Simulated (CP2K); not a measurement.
# [CF3]+ (SMILES F[C+](F)F): GFN1-xTB

What is the vertical ionisation energy of [CF3]+ at GFN1-xTB? 

The results are computed with CP2K 2026.2.

2 further runs of the same task are left out: 1 that didn't finish, 1 set aside as unsound or not needed. Runs told in other sessions of the task aren't counted.

**1. The structure to begin with**

[CF3]+ has 4 atoms, charge +1, and is taken as a singlet. As SMILES, `F[C+](F)F`. The shape is that of a PBE0-D4/def2-TZVP optimisation.

Bond lengths: F1–C2 1.230 Å, C2–F3 1.230 Å, C2–F4 1.230 Å. Angles: F1–C2–F3 120.0°, F1–C2–F4 120.0°, F3–C2–F4 120.0°.

**2. A single-point energy at GFN1-xTB**

The input, qs.inp:

```
&FORCE_EVAL
  METHOD Quickstep
  &DFT
    CHARGE 1
    &QS
      METHOD XTB
      EPS_DEFAULT 1.0E-10
      &XTB
        GFN_TYPE 1
        CHECK_ATOMIC_CHARGES F
      &END XTB
    &END QS
    &POISSON
      PERIODIC NONE
      POISSON_SOLVER ANALYTIC
    &END POISSON
    &SCF
      SCF_GUESS ATOMIC
      EPS_SCF 1.0E-06
      MAX_SCF 80
      ADDED_MOS 8
      &DIAGONALIZATION
        ALGORITHM STANDARD
      &END DIAGONALIZATION
      &MIXING
        METHOD DIRECT_P_MIXING
        ALPHA 0.4
      &END MIXING
      &SMEAR ON
        METHOD FERMI_DIRAC
        ELECTRONIC_TEMPERATURE [K] 300
      &END SMEAR
    &END SCF
    &PRINT
      &MOMENTS
        PERIODIC F
        REFERENCE COM
        MAX_MOMENT 1
      &END MOMENTS
      &MO ON
        ENERGIES T
        OCCUPATION_NUMBERS T
        NDIGITS 6
        &EACH
          QS_SCF 0
        &END EACH
        ADD_LAST NUMERIC
      &END MO
      &HIRSHFELD OFF
      &END HIRSHFELD
    &END PRINT
  &END DFT
  &SUBSYS
    &CELL
      ABC 13.3 14.1 13.6
      PERIODIC NONE
    &END CELL
    &COORD
      UNIT bohr
      F      1.3201627    -0.2165626     1.8999306
      C      0.0000000     0.0000000     0.0000000
      F     -1.1517881    -1.8394594    -0.8303457
      F     -0.1681856     2.0560220    -1.0695850
    &END COORD
    &TOPOLOGY
      &CENTER_COORDINATES
      &END CENTER_COORDINATES
    &END TOPOLOGY
  &END SUBSYS
&END FORCE_EVAL

&GLOBAL
  PROJECT_NAME qs
  RUN_TYPE ENERGY
  PRINT_LEVEL MEDIUM
&END GLOBAL
```

On the command line:

```
$ OMP_NUM_THREADS=1 cp2k.psmp -i qs.inp -o qs.out
```

Standard output:

```text
CP2K| version string:                                       CP2K version 2026.2
[...]
 GLOBAL| Method name                                                        CP2K
[...]
 GLOBAL| Run type                                                         ENERGY
[...]
 *** WARNING in qs_environment.F:2210 :: More added MOs requested than     ***
 *** available. The full set of unoccupied MOs will be used. Use           ***
 *** 'ADDED_MOS -1' to always use all available MOs and to get rid of this ***
[...]
                             - Atoms:                                          4
[...]
                             - Spherical basis functions:                     16
[...]
 Number of electrons:                                                         24
[...]
     1 P_Mix/Diag. 0.40E+00    0.0     1.51290411       -16.4526317902 -1.65E+01
[...]
    11 DIIS/Diag.  0.20E-07    0.0     0.00000001       -16.8984729819 -4.16E-11
  *** SCF run converged in    11 steps ***
[...]
  Fermi energy:                                                -0.74838949720600
[...]
 TB_DIPOLE| Moment [Debye]         -0.00010804       0.00002110       0.00000242
 TB_DIPOLE| Derivative [a.u.]       0.00000000       0.00000000       0.00000000
[...]
 ENERGY| Total FORCE_EVAL ( QS ) energy [hartree]            -16.898472981899047
[...]
```

It took 0.29 s on 1 thread of Arm Neoverse V2, shared host.

**3. Doublet [CF3]2+**

The input, gas.inp:

```
&GLOBAL
   PROJECT_NAME gas
   RUN_TYPE ENERGY
   PRINT_LEVEL MEDIUM
&END
&FORCE_EVAL
   METHOD QUICKSTEP
   &DFT
      CHARGE 2
      MULTIPLICITY 2
      LSD T
      &QS
         METHOD XTB
         EPS_DEFAULT 1.0E-10
         &XTB
            GFN_TYPE 1
            CHECK_ATOMIC_CHARGES F
         &END
      &END
      &POISSON
         PERIODIC NONE
         POISSON_SOLVER ANALYTIC
      &END
      &SCF
         SCF_GUESS ATOMIC
         EPS_SCF 1.0E-06
         MAX_SCF 40
         &OT ON
            MINIMIZER CG
            PRECONDITIONER FULL_SINGLE_INVERSE
         &END
         &OUTER_SCF
            EPS_SCF 1.0E-06
            MAX_SCF 10
         &END
      &END
      &PRINT
         &MOMENTS
            PERIODIC F
            REFERENCE COM
            MAX_MOMENT 1
         &END
         &MO_CUBES
            NLUMO 3
            NHOMO -1
            WRITE_CUBE F
         &END
         &HIRSHFELD OFF
         &END
      &END
   &END
   &SUBSYS
      &CELL
         ABC [angstrom] 13.3 14.1 13.6
         PERIODIC NONE
      &END
      &COORD
         UNIT bohr
         F      1.3201627    -0.2165626     1.8999306
         C      0.0000000     0.0000000     0.0000000
         F     -1.1517881    -1.8394594    -0.8303457
         F     -0.1681856     2.0560220    -1.0695850
      &END
      &TOPOLOGY
         &CENTER_COORDINATES
         &END
      &END
   &END
&END
```

On the command line:

```
$ OMP_NUM_THREADS=1 cp2k.psmp -i gas.inp > gas.out 2>&1
```

Standard output:

```text
CP2K| version string:                                       CP2K version 2026.2
[...]
 GLOBAL| Method name                                                        CP2K
[...]
 GLOBAL| Run type                                                         ENERGY
[...]
                             - Atoms:                                          4
[...]
                             - Spherical basis functions:                     16
[...]
 Number of electrons:                                                         12
[...]
     1 OT CG       0.80E-01    0.0     0.19800185       -15.3427507283 -1.53E+01
[...]
    19 OT CG       0.24E+00    0.0     0.00000057       -15.7244736474 -6.64E-11
  *** SCF run converged in    19 steps ***
[...]
 TB_DIPOLE| Moment [Debye]         -0.00010038       0.00001592       0.00000808
 TB_DIPOLE| Derivative [a.u.]       0.00000000       0.00000000       0.00000000
[...]
 ENERGY| Total FORCE_EVAL ( QS ) energy [hartree]            -15.724473647362304
[...]
```

It took 0.53 s on 1 thread of Arm Neoverse V2, shared host.

**4. Results**

Level: GFN1-xTB.

| quantity | value |
| --- | --- |
| singlet [CF3]+: total energy | -16.89847 Eh |
| singlet [CF3]+: HOMO energy | -26.48 eV |
| singlet [CF3]+: LUMO energy | -19.47 eV |
| singlet [CF3]+: HOMO–LUMO gap | 7.01 eV |
| singlet [CF3]+: dispersion energy | -1.20 kJ/mol |
| doublet [CF3]2+: total energy | -15.72447 Eh |
| doublet [CF3]2+: HOMO energy (highest over α and β) | -37.52 eV |
| doublet [CF3]2+: dispersion energy | -1.20 kJ/mol |
| vertical ionisation energy (to the doublet dication) | 31.946 eV |

**Reading.** Removing an electron at fixed nuclei costs 31.95 eV (3082 kJ/mol). No empirical shift is applied, and without it xTB methods put this difference several eV too high.
